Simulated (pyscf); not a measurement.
**Addition across a multiple bond or ene-type step: HC≡CH + H₃C–OH → H₂C=CH–CH₂–OH**

Gas phase, singlet surface, charge 0. Bonds broken: C5–H7. Bonds formed: C1–C5, C2–H7. PySCF, gas phase, ωB97X-D3(BJ)/def2-SVP geometries. Correlated levels are frozen-core, on RHF or UHF. ΔMP2 is the change of the MP2 total energy from the triple- to the quadruple-zeta basis.

Transition state (Å):

```xyz
10

C      1.0674    -0.7901     0.6931
C      1.6379    -0.7329    -0.5183
H      1.0270    -1.5956     1.4348
H      1.3820     0.2035    -1.0594
C     -0.5019     0.3257     1.0404
O     -0.6814     1.1375    -0.0292
H      0.9338     0.2298     1.2535
H     -1.1633    -0.5456     1.1362
H     -0.5156     0.9243     1.9649
H     -0.7185     0.5982    -0.8311
```

One imaginary mode, 1151i cm⁻¹; descent along it reached the two sides named.

```csv
bond,change,reactant side (Å),saddle,product side
C5–H7,breaks,1.107,1.455,3.2
C1–C5,forms,5.1,1.957,1.648
C2–H7,forms,4.0,2.136,1.111
```

Electronic energies relative to the separated reactants (kcal/mol):

| level | barrier | reaction energy | reverse barrier |
|---|---|---|---|
| ωB97X-D3(BJ)/def2-TZVP | 70.1 | -44.4 | 114.5 |
| PBE/def2-TZVP | 58.9 | -43.5 | 102.4 |
| r²SCAN/def2-TZVP | 61.2 | -44.6 | 105.8 |
| B3LYP-D3(BJ)/def2-TZVP | 67.2 | -41.8 | 109.0 |
| PBE0-D3(BJ)/def2-TZVP | 63.0 | -47.2 | 110.2 |
| M06-2X/def2-TZVP | 71.6 | -41.4 | 113.0 |
| ωB97M-D3(BJ)/def2-TZVP | 69.9 | -41.8 | 111.8 |
| HF/def2-TZVP | 86.8 | -36.8 | 123.6 |
| MP2/def2-QZVPP | 76.9 | -39.0 | 115.9 |
| CCSD/def2-TZVPP | 76.4 | -39.8 | 116.2 |
| CCSD(T)/def2-TZVPP | 72.5 | -40.0 | 112.5 |
| CCSD(T)/def2-TZVPP + ΔMP2(QZVPP) | 72.6 | -39.9 | 112.4 |

With CCSD(T)/def2-TZVPP + ΔMP2(QZVPP) energies and thermal terms (ideal gas, 1 atm, RRHO with modes under 100 cm⁻¹ raised to 100, one conformer, R ln 2 for rigid chiral ones), in kcal/mol:

```
T (K)   ΔH‡    ΔG‡     ΔH     ΔG
-----  ----  -----  -----  -----
298    71.4   81.3  -37.0  -26.7
600    71.3   91.4  -37.2  -16.2
900    71.7  101.4  -36.8   -5.7
1200   72.1  111.2  -36.2   +4.6
```

At the saddle there is also a short C–H contact that neither side keeps. From the product side, •H₂C–CH=CH₂ + OH• lies, by one bond made or cut, 28.0 kcal/mol under this saddle at ωB97M-D3(BJ). H₂C=CH–CH₂–OH lies 10.6 kcal/mol over its isomer H₂C=C(CH₃)–OH, and others may lie lower still (electronic energy, ωB97M-D3(BJ)). This is the saddle that the search found; another between the same sides may lie lower. The CCSD(T) − MP2 part came from the unnamed code, without density fitting, on the same reference.
